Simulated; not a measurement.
AlH, closed-shell singlet (the spin of the measured ground state), most abundant isotopes (1.0078 and 26.9815 u). Constants from fifth-degree fits in 1/R to seven points on the lowest solution found; no spin–orbit coupling, no relativity up to Kr; ω_e x_e and α_e move by some per cent with the fit.

Frozen-core correlation. CBS: X⁻³ extrapolation of the correlation energy, Hartree–Fock from the larger set.

Codes used: unnamed code (Gaussian basis) for Hartree–Fock, density functionals and correlated methods. Values without a source in brackets are computed.

| level | r_e (Å) | ω_e (cm⁻¹) | ω_e x_e (cm⁻¹) | α_e (cm⁻¹) |
|---|---|---|---|---|
| PBE/def2-TZVPP | 1.6792 | 1585.7 | 25.3 | 0.177 |
| CCSD(T)/CBS(aug-cc-pV(Q+d)Z, aug-cc-pV(5+d)Z) | 1.6503 | 1687.5 | 28.6 | 0.183 |

Q: Predict ω_e, ω_e x_e, B_e and the fall in zero-point energy on putting deuterium (2.014102 u) for H, at CCSD(T)/CBS(aug-cc-pV(Q+d)Z, aug-cc-pV(5+d)Z).

A: 
The curve stays; ρ = √(μ_H/μ_D) = √(0.97154/1.87420) = 0.71998. ω_e scales with ρ: 1215 cm⁻¹; ω_e x_e and B_e with ρ²: 14.8 and 3.302 cm⁻¹. The zero-point energy falls by 233 cm⁻¹, by which D₀ of the deuteride is larger.

Doubts at one or more of the structures used: a restricted determinant that unrestricted orbitals would lower (CCSD(T)/CBS(aug-cc-pV(Q+d)Z, aug-cc-pV(5+d)Z)).

The program is a quantum-chemistry and plane-wave code.
